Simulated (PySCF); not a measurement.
Gas-phase reaction: Al₂F₆ + 6 H = 2 AlH₃ + 3 F₂

Method: PySCF energies plus ideal-gas RRHO corrections (1 bar). † marks an energy on the PBE0/def2-TZVP geometry and frequencies; other levels use their own. CCSD(T) freezes the core. 6-31G* has spherical d functions here. Open shells (unrestricted): H (multiplicity 2); the rest are closed-shell singlets. B3LYP is the form with VWN-RPA correlation. AlH₃: computed as isolated molecules; such fragments, hydroxides, amides, oligomers or adducts are transient or little studied in the gas. CCSD(T) isn't extrapolated to the basis-set limit.

B3LYP/6-31G* gives ΔH°(298 K) = 1449 kJ.

### Question
What do CCSD(T)/def2-SVP†, PBE/def2-TZVP†, PBE0/def2-QZVP† give?

### Answer
CCSD(T)/def2-SVP†: 1560 kJ; PBE/def2-TZVP†: 1432 kJ; PBE0/def2-QZVP†: 1557 kJ. For scale, ΔH°(298 K) is 1449 kJ at this level, 1529 kJ at ωB97M-V/def2-TZVP†, and runs from 817 to 1952 kJ over the 19 levels computed († marks an energy on the PBE0/def2-TZVP geometry).
